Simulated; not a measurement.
The group X on allenyl-X is varied. Gas-phase values, no solvent. One relaxed conformer stands for each flexible species; it need not be the lowest. Strings in code marks are SMILES.

Quantity: vertical ionisation energy (energy after one electron is removed minus that of the parent at the parent's geometry), in eV. The restricted reference of `C=C=CF` is unstable towards unrestricted orbitals.

A: `C=C=C`
B: `C=C=CC`
C: `C=C=[CH][AlH2]`
D: `C=C=CBr`
E: `C=C=CF`
F: `C=C=CCl`

### Question
Rank these by vertical ionisation energy (energy after one electron is removed minus that of the parent at the parent's geometry) (lowest first), as frozen-core CCSD(T)/def2-TZVPP // PBE0-D3(BJ)/def2-TZVP gives it.

### Answer
C (9.34 eV), D (9.55 eV), B (9.61 eV), F (9.72 eV), E (10.05 eV), A (10.24 eV)
